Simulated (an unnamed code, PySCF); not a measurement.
Gas-phase enthalpy of formation at 298 K, by the atomisation route, of CCF (SMILES; C2H5F, fluoroethane). Structures are relaxed separately at B3LYP-D3(BJ)/def2-TZVP in the unnamed code. Correlated levels leave the core frozen unless marked. Open shells are spin-unrestricted. Spin-orbit coupling is left out. No relativistic terms. CBS(X,Y): correlation extrapolated as X^-3; Hartree-Fock from the larger set (for Q and 5 zeta extrapolated as (X+1)exp(-9√X)). Thermal terms are rigid-rotor harmonic-oscillator values from B3LYP-D3(BJ) frequencies (PySCF) at 298.15 K and 1 atm. 1 Eh = 627.5095 kcal/mol.

| species | count | E, CCSD(T)/CBS(cc-pVQZ,cc-pV5Z) (unnamed code) (Eh) | E, PBE/def2-TZVPD (unnamed code) (Eh) | measured ΔHf at 0 K (kcal/mol) | H(298) - H(0) of the element (kcal/mol) |
|---|---|---|---|---|---|
| CCF | 1 | -178.89534 | -178.92596 | - | - |
| C atom | 2 | -37.78969 | -37.79605 | 169.98 | 0.25 |
| F atom | 1 | -99.66950 | -99.67049 | 18.47 | 1.05 |
| H atom | 5 | -0.50000 | -0.49962 | 51.63 | 1.01 |

Molecule: zero-point energy 42.51, H(298) - H(0) 3.01 kcal/mol. The route leaves out scalar relativity and anharmonic zero-point terms, the atoms' spin-orbit terms, and in the frozen-core level the core correlation. Atomic data: G2/97 table in ASE.

Task: Work out De, D0 and ΔHf at 0 and 298 K at both levels, and their errors against the measured value.

Result: 
The atoms' values sum to 616.58 (0 K) and 6.60 (thermal), in kcal/mol.
- CCSD(T)/CBS(cc-pVQZ,cc-pV5Z): De = 719.41; D0 = 719.41 - 42.51 = 676.90; ΔHf(0 K) = 616.58 - 676.90 = -60.32; ΔHf(298 K) = -60.32 + 3.01 - 6.60 = -63.91; error +1.2.
- PBE/def2-TZVPD: De = 731.22; D0 = 731.22 - 42.51 = 688.71; ΔHf(0 K) = 616.58 - 688.71 = -72.13; ΔHf(298 K) = -72.13 + 3.01 - 6.60 = -75.72; error -10.6.
Measured: -65.1 kcal/mol (Active Thermochemical Tables 1.112 (ions: stationary electron), as tabulated in the package chemicals).
